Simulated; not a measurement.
# C2O2: the cost of one run

Computed with an electronic-structure code (the levels named in each step, unless a step's input says otherwise).

**1. The system as given**

Bond lengths: C1–O2 1.128 Å, C3–O4 1.127 Å.

As a file:

```xyz
4

C    -0.3781    0.7061    1.2225
O     0.5387    0.2698    1.7141
C    -0.0900   -1.0136   -1.8220
O    -0.1873   -0.0389   -1.2642
```

**2. A rough first relaxation, PBE-D4/def2-SVP**

This run stands in another session on the same molecule. It ended at:

```xyz
4

C    -0.4296    0.8773    1.6508
O     0.5378    0.2714    1.6786
C    -0.0810   -1.1127   -2.0134
O    -0.1440   -0.1127   -1.4654
```

**3. Relaxation, PBE0-D4/def2-TZVPP**

This run stands in another session on the same molecule. It ended at:

```xyz
4

C    -0.2726    1.0361    1.8444
O     0.3828    0.1521    1.6182
C     0.1314   -1.1083   -1.9767
O    -0.3583   -0.1565   -1.6353
```

**4. Frequencies, PBE0-D4/def2-TZVPP**

Input file input.yaml:

```yaml
crystal:
  periodic: [false, false, false]
  atoms:
    - { symbol: C, position_ang: [-0.27264613, 1.03609238, 1.84439304] }
    - { symbol: O, position_ang: [0.38279643, 0.15208048, 1.61820474] }
    - { symbol: C, position_ang: [0.13141387, -1.10833317, -1.97669668] }
    - { symbol: O, position_ang: [-0.35827417, -0.15651969, -1.6353411] }
basis:
  gaussian: { orbitals: def2-TZVPP }
hamiltonian:
  xc: pbe0
  dispersion: d4
phonons: {}
```

The run is started by

```sh
$ dft run input.yaml --threads 2 --pin off --max-ram 5120MiB --backend cpu --events-out ev --progress --plain --runs-dir out
```

Q: Estimate wall time and peak memory on 2 threads of Oxide Virtual Turin-like (Zen 5), shared host.

About 12 s, with a peak of 0.18 GiB.
